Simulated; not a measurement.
PBE-D3(BJ) against CCSD(T) for [H2Si]+, multiplicity 2. Each level is taken at its own relaxed geometries (where no basis is named, def2-TZVP; correlated levels with the program's default frozen cores; DFT functionals carry a dispersion term only where D3 is named; B3LYP without a tag has the VWN-RPA local term).

The structure compared is the lowest at CCSD(T) among those that both levels reach and that pass the checks made (modes over 15 cm⁻¹, clear bonding, no singlet with degenerate open orbitals and, where defined, T1 under 0.022 for singlets or 0.03 for open shells and <S²> within 0.1 of the pure value). Its geometry at CCSD(T):

```xyz
3

Si     0.0204     0.4936     0.0251
H     -1.2947    -0.1945     0.0049
H      1.2742    -0.2991    -0.0300
```
Charge +1, spin multiplicity 2.

```csv
quantity,B3LYP/6-31G*,HF/6-31G*,HF,PBE-D3(BJ),MP2,CCSD(T)
mean Si–H bond (Å),1.494,1.466,1.469,[?],1.475,1.484
highest mode (cm⁻¹),2264,2482,2387,[?],2344,2267
harmonic zero-point energy (kcal/mol),7.65,8.40,8.13,[?],7.93,7.67
```

**Question.** Estimate the withheld PBE-D3(BJ) values from the levels shown.

**Answer.** 
- mean Si–H bond (Å), PBE-D3(BJ): 1.505
- highest mode (cm⁻¹), PBE-D3(BJ): 2155
- harmonic zero-point energy (kcal/mol), PBE-D3(BJ): 7.28

PBE-D3(BJ) − CCSD(T): mean Si–H bond (Å) +0.021; highest mode (cm⁻¹) -112; harmonic zero-point energy (kcal/mol) -0.39.

The ab initio and DFT runs are unrestricted. Only some starts were tried; other isomers or loose complexes may lie lower. Modes are matched by rank, not by symmetry. 

CCSD(T) is a level with limits of its own, so these are differences from it and not errors. Differences are taken before rounding.
Like structures have the same bonds, angles within 12° and torsions within 30°; open shells and d-metal species must also agree within 0.045 Å and 12 % in the top mode, and such a diatomic may not be both longer by over 0.015 Å and stiffer by over 3 % at one level, to screen out the grossest mismatches of electronic state.
Bonds are judged by distance (1.2 times the sum of covalent radii, 1.32 for bridging hydrogen, 1.5 where pieces are held stiffly; atoms across a flat four-ring of two O, N, S or halogen bridges, and doubly bridged s-block atoms, are not joined).
